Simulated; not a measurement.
This script for a scan of the bond length of Li2 with the program through its Python package holds a mistake.

`li2.xyz`
```text
2

Li    0.00000    0.00000    0.00000
Li    0.00000    0.00000    2.57000
```

The script, `scan_li2.py`:
```python
import dft as az
from ase.data import atomic_masses, atomic_numbers
import numpy as np

config = {
    "basis": "6-31G*",
    "functional": "r2scan",
}


def main() -> None:
    geometry = az.Crystal.molecule_from_extxyz("li2.xyz")

    symbols = [site.symbol for site in geometry.cartesian_sites]
    start = np.array([site.position_ang for site in geometry.cartesian_sites])
    axis = (start[1] - start[0]) / np.linalg.norm(start[1] - start[0])
    moving = [1]
    lengths, energies = [2.262, 2.364, 2.467, 2.57, 2.673, 2.776, 2.878, 3.033], []
    for length in lengths:
        xyz = start.copy()
        xyz[moving] += (length - np.linalg.norm(start[1] - start[0])) * axis
        point = az.Crystal.molecule()
        for symbol, place in zip(symbols, xyz):
            point = point.atom(symbol, place.tolist())
        calc = point.calculation()
        calc = calc.basis(gaussian=config["basis"])
        calc = calc.functional(config["functional"])
        calc = calc.hubbard("Li", "p", u_eff=4.0)
        data = calc.run(threads=1).report
        energies.append(data["free_energy_ev"])
        print(f"r = {length:6.3f} A  E = {energies[-1]:.5f} eV  <S^2> = {abs(data['mean_field']['state']['spin_squared']):.3f}")

    fit = np.polynomial.Polynomial.fit(lengths, np.array(energies) - min(energies), 4).convert()
    roots = [r.real for r in fit.deriv().roots() if abs(r.imag) < 1e-9 and fit.deriv(2)(r.real) > 0]
    r_e = min(roots, key=lambda r: abs(r - lengths[int(np.argmin(energies))]))
    print(f"minimum of the fit at {r_e:.4f} A, force constant {fit.deriv(2)(r_e):.2f} eV/A^2")
    m1, m2 = (atomic_masses[atomic_numbers[s]] for s in symbols)
    mu = m1 * m2 / (m1 + m2)
    print(f"harmonic wavenumber {521.4709 * np.sqrt(fit.deriv(2)(r_e) / mu):.0f} 1/cm, rotational constant {16.857629 / (mu * r_e ** 2):.4f} 1/cm")


if __name__ == "__main__":
    main()
```

```console
$ python scan_li2.py
Traceback (most recent call last):
  File "scan_li2.py", line 43, in <module>
    main()
    ~~~~^^
  File "scan_li2.py", line 29, in main
    data = calc.run(threads=1).report
           ~~~~~~~~^^^^^^^^^^^
  ...
dft.RefusalError: invalid value for `basis.gaussian`: such a run doesn't read hamiltonian.hubbard; remove what it names
```
(Library frames cut from the traceback.)

What is wrong, and how is it mended?

The fault: a Hubbard U isn't read in a Gaussian basis. The correction:

```diff
--- before
+++ after
@@ -27,3 +27,2 @@
         calc = calc.functional(config["functional"])
-        calc = calc.hubbard("Li", "p", u_eff=4.0)
         data = calc.run(threads=1).report
```

The mended script runs so:

```console
$ python scan_li2.py
r =  2.262 A  E = -407.44940 eV  <S^2> = 0.000
r =  2.364 A  E = -407.56243 eV  <S^2> = 0.000
r =  2.467 A  E = -407.64274 eV  <S^2> = 0.000
r =  2.570 A  E = -407.69472 eV  <S^2> = 0.000
r =  2.673 A  E = -407.72335 eV  <S^2> = 0.000
r =  2.776 A  E = -407.73291 eV  <S^2> = 0.000
r =  2.878 A  E = -407.72713 eV  <S^2> = 0.000
r =  3.033 A  E = -407.69590 eV  <S^2> = 0.000
minimum of the fit at 2.7847 A, force constant 1.42 eV/A^2
harmonic wavenumber 334 1/cm, rotational constant 0.6265 1/cm
```

Caveats:
- Total energies depend on the basis set; only differences at equal settings carry meaning.
- The basis set is modest, and single-reference methods fail as a bond breaks.
- The orbitals are restricted, so S² is zero by construction.
- The spin state was assumed, and another may lie lower.
- Hardware and time: 7.2 s on 1 thread of Arm Neoverse V1 (shared host), peak memory 0.16 GiB.
